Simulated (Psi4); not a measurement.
# C3H6O (cyclopropanol) at wB97M-V/6-31G(d) (spherical functions)

What is the energy change on altering one bond length of C3H6O (cyclopropanol) at wB97M-V/6-31G* (spherical functions)? 

The results are computed with Psi4 1.11.

6 further runs of the same task are left out: 5 that didn't finish, 1 set aside as unsound or not needed.

### 1 The structure to begin with

C3H6O has 10 atoms, charge 0, and is taken as a singlet. As SMILES, `OC1CC1`. The shape is that of a PBE0-D4/def2-TZVP optimisation. This is one conformer, not always the lowest.

Bond lengths: O1–C2 1.393 Å, C2–C3 1.496 Å, C2–C4 1.484 Å, C3–C4 1.506 Å, O1–H5 0.961 Å, C2–H6 1.088 Å, C3–H7 1.083 Å, C3–H8 1.083 Å, C4–H9 1.082 Å, C4–H10 1.083 Å. Some angles: O1–C2–C3 119.4°, O1–C2–C4 116.1°, C3–C2–C4 60.7°, C2–C3–C4 59.2°, C2–C4–C3 60.0°, O1–C2–H6 114.9°, C3–C2–H6 117.6°, C4–C2–H6 117.5°, C2–O1–H5 108.1°, C2–C3–H7 118.7°.

### 2 A single-point energy at wB97M-V/6-31G(d) (spherical functions)

Contents of c3h6o.py:

```python
import psi4

psi4.set_memory('2200 MB')
psi4.set_num_threads(1)
psi4.set_output_file('run.log', False)

mol = psi4.geometry("""
0 1
O     -0.629730     1.024550    -1.228680
C     -0.551460     0.357980    -0.008220
C      0.184610    -0.941840     0.071850
C      0.787530     0.320620     0.629880
H     -1.263000     0.560590    -1.782990
H     -1.414620     0.488780     0.641340
H     -0.170770    -1.699780     0.759090
H      0.608360    -1.318730    -0.850920
H      0.854450     0.438620     1.703810
H      1.594630     0.769200     0.064850
symmetry c1
""")

psi4.set_options(dict(puream=True, e_convergence=1e-09, d_convergence=1e-08, scf_type='pk', dft_radial_points=99, dft_spherical_points=590))

e = psi4.energy('wb97m-v/6-31G*', molecule=mol)
print(f'wb97m-v/6-31G* energy: {e:.10f} Eh')
for k, v in sorted(psi4.core.scalar_variables().items()):
    print(f'{k:45s} {v:18.10f}')
```

Started as:

```sh
$ python c3h6o.py
```

run.log, shortened:

```text
[...]
  Running in c1 symmetry.
[...]
  Nuclear repulsion =  124.895450497673778
[...]
  Multiplicity = 1
[...]
  Nalpha       = 16
  Nbeta        = 16
[...]
    Number of basis functions: 68
[...]
   @RKS iter   1:  -192.86117732221749   -2.78557e-01   8.16912e-03 ADIIS/DIIS
[...]
   @RKS iter  11:  -193.01022390958695   -9.63496e-12   8.22182e-09 DIIS
[...]
    Orbital Energies [Eh]
    ---------------------
    Doubly Occupied:
       1A    -19.342834     2A    -10.396829     3A    -10.343093
       4A    -10.341998     5A     -1.151696     6A     -0.963926
       7A     -0.718443     8A     -0.703400     9A     -0.631854
      10A     -0.584514    11A     -0.535390    12A     -0.482357
      13A     -0.458016    14A     -0.428989    15A     -0.375040
      16A     -0.351597
[...]
  @RKS Final Energy:  -193.01022390958695
   => Energetics <=
    Nuclear Repulsion Energy =            124.8954504976737780
    One-Electron Energy =                -508.3442178746380478
    Two-Electron Energy =                 209.3550688584864474
    DFT Exchange-Correlation Energy =     -19.0423292467130310
    Empirical Dispersion Energy =           0.0000000000000000
    VV10 Nonlocal Energy =                  0.1258038556038955
    Total Energy =                       -193.0102239095869550
[...]
 Multipole Moments:
 ------------------------------------------------------------------------------------
     Multipole            Electronic (a.u.)      Nuclear  (a.u.)        Total (a.u.)
 ------------------------------------------------------------------------------------
 L = 1.  Multiply by 2.5417464519 to convert [e a0] to [Debye]
 Dipole X            :         -0.9945809            0.6598380           -0.3347429
 Dipole Y            :          1.4145259           -1.9174560           -0.5029301
 Dipole Z            :         -1.4912092            1.5424705            0.0512613
 Magnitude           :                                                    0.6063161
[...]
```

Standard output:

```text
wb97m-v/6-31G* energy: -193.0102239096 Eh
CURRENT ENERGY                                   -193.0102239096
CURRENT REFERENCE ENERGY                         -193.0102239096
DD SOLVATION ENERGY                                 0.0000000000
DFT FUNCTIONAL TOTAL ENERGY                      -193.0102239096
DFT TOTAL ENERGY                                 -193.0102239096
DFT VV10 ENERGY                                     0.1258038556
DFT XC ENERGY                                     -19.0423292467
GRID ELECTRONS ALPHA                               15.9999994028
GRID ELECTRONS BETA                                15.9999994028
GRID ELECTRONS TOTAL                               31.9999988057
NUCLEAR REPULSION ENERGY                          124.8954504977
ONE-ELECTRON ENERGY                              -508.3442178746
PCM POLARIZATION ENERGY                             0.0000000000
PE ENERGY                                           0.0000000000
SCF ITERATION ENERGY                             -193.0102239096
SCF ITERATIONS                                     11.0000000000
SCF TOTAL ENERGY                                 -193.0102239096
TWO-ELECTRON ENERGY                               209.3550688585
XC GRID RADIAL POINTS                              99.0000000000
XC GRID SPHERICAL POINTS                          590.0000000000
XC GRID TOTAL POINTS                           547062.0000000000
```

Run time: 3.3 min. Hardware: 1 thread of AMD EPYC 7R43 (Zen 3), shared host; peak memory 1.6 GiB.

### 3 The distorted shape, same level

Contents of c3h6o.xyz:

```xyz
10
C3H6O
O     -0.500239     1.004927    -1.326127
C     -0.421969     0.338357    -0.105667
C      0.314101    -0.961463    -0.025597
C      0.917021     0.300997     0.532433
H     -1.133509     0.540967    -1.880437
H     -1.414620     0.488780     0.641340
H     -0.041279    -1.719403     0.661643
H      0.737851    -1.338353    -0.948367
H      0.983941     0.418997     1.606363
H      1.724121     0.749577    -0.032597
```

Contents of job.py:

```python
import psi4

psi4.set_memory(2200000000)
psi4.set_num_threads(1)
psi4.core.set_output_file('output.dat', False)

with open('c3h6o.xyz') as f:
    atoms = ''.join(f.readlines()[2:])
geom = psi4.geometry('0 1\n' + atoms + 'symmetry c1\nno_reorient\nno_com')

psi4.set_options({
    'puream': True,
    'e_convergence': 1e-09,
    'd_convergence': 1e-08,
    'scf_type': 'pk',
    'dft_radial_points': 99,
    'dft_spherical_points': 590,
})

e, wfn = psi4.energy('wb97m-v/6-31G*', return_wfn=True)
print('E =', round(e, 9))
for k, v in sorted(psi4.core.scalar_variables().items()):
    print(f'{k:45s} {v:18.10f}')
```

Started as:

```sh
$ python job.py
```

output.dat, shortened:

```text
[...]
  Running in c1 symmetry.
[...]
  Nuclear repulsion =  124.194797137071689
[...]
  Multiplicity = 1
[...]
  Nalpha       = 16
  Nbeta        = 16
[...]
    Number of basis functions: 68
[...]
   @RKS iter   1:  -192.84357258402258   -3.37882e-01   8.30221e-03 DIIS/ADIIS
[...]
   @RKS iter  11:  -192.99850634276581   -1.39551e-11   9.88369e-09 DIIS
[...]
    Orbital Energies [Eh]
    ---------------------
    Doubly Occupied:
       1A    -19.347226     2A    -10.412922     3A    -10.345236
       4A    -10.343883     5A     -1.154466     6A     -0.964680
       7A     -0.718790     8A     -0.696210     9A     -0.622667
      10A     -0.583539    11A     -0.533103    12A     -0.477316
      13A     -0.459188    14A     -0.430376    15A     -0.374518
      16A     -0.351003
[...]
  @RKS Final Energy:  -192.99850634276581
   => Energetics <=
    Nuclear Repulsion Energy =            124.1947971370716886
    One-Electron Energy =                -506.9347196117432190
    Two-Electron Energy =                 208.6148025271415349
    DFT Exchange-Correlation Energy =     -18.9990883419149448
    Empirical Dispersion Energy =           0.0000000000000000
    VV10 Nonlocal Energy =                  0.1257019466791345
    Total Energy =                       -192.9985063427658076
[...]
 Multipole Moments:
 ------------------------------------------------------------------------------------
     Multipole            Electronic (a.u.)      Nuclear  (a.u.)        Total (a.u.)
 ------------------------------------------------------------------------------------
 L = 1.  Multiply by 2.5417464519 to convert [e a0] to [Debye]
 Dipole X            :         -3.5040656            3.2305076           -0.2735580
 Dipole Y            :        -10.4315110            9.9160109           -0.5155001
 Dipole Z            :         15.4180876          -15.4089345            0.0091531
 Magnitude           :                                                    0.5836592
[...]
```

On the terminal:

```text
E = -192.998506343
CURRENT ENERGY                                   -192.9985063428
CURRENT REFERENCE ENERGY                         -192.9985063428
DD SOLVATION ENERGY                                 0.0000000000
DFT FUNCTIONAL TOTAL ENERGY                      -192.9985063428
DFT TOTAL ENERGY                                 -192.9985063428
DFT VV10 ENERGY                                     0.1257019467
DFT XC ENERGY                                     -18.9990883419
GRID ELECTRONS ALPHA                               15.9999994034
GRID ELECTRONS BETA                                15.9999994034
GRID ELECTRONS TOTAL                               31.9999988068
NUCLEAR REPULSION ENERGY                          124.1947971371
ONE-ELECTRON ENERGY                              -506.9347196117
PCM POLARIZATION ENERGY                             0.0000000000
PE ENERGY                                           0.0000000000
SCF ITERATION ENERGY                             -192.9985063428
SCF ITERATIONS                                     11.0000000000
SCF TOTAL ENERGY                                 -192.9985063428
TWO-ELECTRON ENERGY                               208.6148025271
XC GRID RADIAL POINTS                              99.0000000000
XC GRID SPHERICAL POINTS                          590.0000000000
XC GRID TOTAL POINTS                           547442.0000000000
```

Run time: 3.2 min. Hardware: 1 thread of AMD EPYC 7R43 (Zen 3), shared host; peak memory 1.6 GiB.

### 4 Results

Level: wB97M-V/6-31G* (spherical functions).

| quantity | value |
| --- | --- |
| first shape: total energy | -193.01022 Eh |
| first shape: dipole moment | 1.54 D |
| first shape: HOMO energy | -9.57 eV |
| first shape: LUMO energy | 4.68 eV |
| first shape: HOMO–LUMO gap | 14.24 eV |
| distorted shape: total energy | -192.99851 Eh |
| distorted shape: dipole moment | 1.48 D |
| distorted shape: HOMO energy | -9.55 eV |
| distorted shape: LUMO energy | 4.47 eV |
| distorted shape: HOMO–LUMO gap | 14.03 eV |
| energy change with the C2–H6 bond stretched from 1.088 to 1.251 Å | 0.319 eV |

In words: With the C2–H6 bond stretched from 1.088 to 1.251 Å the energy rises by 0.32 eV (30.8 kJ/mol). The first shape isn't relaxed at this level, so the change isn't measured from a minimum.
